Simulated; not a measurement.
Input file:

```yaml
crystal:
  periodic: [false, false, false]
  atoms:
    - {symbol: Al, position_ang: [-0.014668, -0.673127, -1.311553]}
    - {symbol: P, position_ang: [-0.015501, 1.135131, 0.009994]}
    - {symbol: Al, position_ang: [0.032463, -0.629959, 1.300081]}
basis:
  gaussian: {orbitals: cc-pVDZ}
magnetization: {spin_polarized: false, initial_magnetization: 3}
correlation: {active_space: {window: {electrons: 5, orbitals: 6}}}
```

```sh
$ dft run in.yaml --threads 1 --pin off --events-out ev --progress --plain --max-ram 2393MiB
```

Task: Roughly how long does this take on 1 thread of AMD EPYC, shared host, and how much host memory?

Result: 26 s wall and 0.13 GiB.

```
556 factors; integrals over basis functions are off by at most 6.1e-4 eV
mean field evaluation 1: about -22435.0017 eV, gradient 9.3e0 eV
mean field evaluation 2: about -22435.2640 eV, gradient 9.5e0 eV
mean field evaluation 4: about -22436.0931 eV, gradient 2.4e0 eV
mean field evaluation 8: about -22436.2795 eV, gradient 6.5e-1 eV
mean field evaluation 16: about -22436.3007 eV, gradient 2.2e-4 eV
mean field evaluation 32: about -22435.3540 eV, gradient 1.6e-4 eV
mean field evaluation 64: about -22435.3540 eV, gradient 1.0e-2 eV
mean field -22436.30073956 eV, -824.5188443080 hartree, gradient 8.1e-6 eV, S^2 3.750000; 6 other end points of the search recorded, 0 dependent functions left out
reference -22436.30073956 eV, -824.5188443080 hartree; 22, 19 occupied and 32, 35 virtual orbitals, 556 factors
state -22436.79532673 eV, -824.5370200513 hartree
Total energy: -22436.79532673 eV, -824.5370200513 hartree
```

Natural occupations: 1.9602 1.0006 1.0000 0.9998 0.0284 0.0110.
